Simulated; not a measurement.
We consider antifluorite Na₂Se, described by PBE (plane waves, PAW).

Numerical settings: plane-wave cutoff 520 eV, 10×10×10 k mesh, Fermi–Dirac smearing 0.01 eV, scalar-relativistic PAW data made under PBE.

Cell (relaxed at this level):

```cif
data_Na8Se4
_chemical_formula_sum 'Na8 Se4'
_space_group_name_H-M_alt 'Fm-3m'
_space_group_IT_number 225
_space_group_name_Hall '-F 4 2 3'
_cell_length_a 6.84893
_cell_length_b 6.84893
_cell_length_c 6.84893
_cell_angle_alpha 90.000
_cell_angle_beta 90.000
_cell_angle_gamma 90.000
loop_
_atom_site_label
_atom_site_type_symbol
_atom_site_symmetry_multiplicity
_atom_site_Wyckoff_symbol
_atom_site_fract_x
_atom_site_fract_y
_atom_site_fract_z
_atom_site_occupancy
Na1 Na 8 c 0.25000 0.25000 0.25000 1
Se1 Se 4 a 0.00000 0.00000 0.00000 1
```
(The calculation used a cell of 3 atoms; values per cell refer to that cell.)

**Question.** Give the computed bulk modulus.

**Answer.** 
- bulk modulus: 23.9 GPa

Note: the bulk modulus is −V dP/dV from two relaxed cells at ±2 % in volume.

Cost on a shared machine: around 28 core-seconds (rough).
